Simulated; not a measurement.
A nudged elastic band was laid between two geometries of BH5N2 + H2 (10 atoms, charge 0, multiplicity 1).

All numbers below come from RKS PBE0-D4/def2-SVP.

- movable images: 7
- climbing image: yes
- spring: 5.0 eV/Å²
- optimiser: quadratic models (default)
- start path: through a guess of the saddle point
- force threshold: 0.03 eV/Å
- iteration limit: 60
- end points: relaxed

Image 0:

```xyz
10
Properties=species:S:1:pos:R:3
B 0.137 -0.465 -0.026
N 0.069 -0.158 1.354
H -0.802 -0.183 1.862
H 0.875 0.009 1.941
N 1.347 -0.510 -0.749
H 2.259 -0.328 -0.352
H 1.370 -0.713 -1.737
H -0.897 -0.697 -0.616
H -0.444 3.166 1.829
H -0.339 2.435 1.634
```

Image 8:

```xyz
10
Properties=species:S:1:pos:R:3
B 0.108 0.548 0.013
N -0.028 0.364 1.682
H -0.180 -0.621 1.901
H 0.850 0.640 2.124
N 1.252 -0.318 -0.390
H 1.022 -1.087 -1.008
H 2.052 0.168 -0.780
H -1.001 0.185 -0.382
H 0.289 1.761 -0.102
H -0.790 0.916 2.082
```

Q: What changes between the two ends?

A: Bonds broken: H9–H10. Bonds formed: B1–H9, N2–H10. BH5N2 + H2 becomes BH7N2.

Q: Give the energies along the band, and the barrier.

A: It converged. The highest image is number 5 of 0 to 8, 47.7 kcal/mol above the first end and 37.1 kcal/mol above the last; the last end lies 10.6 kcal/mol above the first. Neighbouring images differ by up to 1.3 eV, so the band resolves the path poorly. A vibrational analysis at the climbing image gives one clearly imaginary mode, 1380i cm⁻¹: a first-order saddle point. The orbitals stay closed-shell, which can raise the energy where a bond breaks towards radicals; this wasn't checked here.

```
image  path coordinate (Å)  energy (kcal/mol)  H9–H10 (Å)  B1–H9 (Å)  N2–H10 (Å)
    0                 0.00                0.0        0.76       4.12        2.64
    1                 0.77                0.1        0.76       3.76        2.64
    2                 1.54                0.6        0.76       3.35        2.65
    3                 2.31                3.3        0.76       2.71        2.45
    4                 3.08               17.2        0.77       2.08        2.02
    5                 3.85               47.7        1.03       1.42        1.34
    6                 4.78               17.9        2.00       1.24        1.02
    7                 5.71               11.4        2.42       1.23        1.02
    8                 6.63               10.6        2.58       1.23        1.02
```

Q: What is the geometry of the highest image?

A: 
```xyz
10
Properties=species:S:1:pos:R:3
B 0.057 0.347 0.153
N 0.025 0.140 1.714
H -0.723 -0.408 2.120
H 0.919 0.000 2.171
N 1.371 0.059 -0.437
H 1.722 -0.858 -0.166
H 1.402 0.111 -1.451
H -1.017 0.054 -0.353
H -0.076 1.757 0.222
H -0.106 1.355 1.169
```

Time of the run: 120 s on 1 thread of AMD EPYC 9R45 96-Core Processor (Zen 5), on a shared host, peak memory 0.17 GiB.
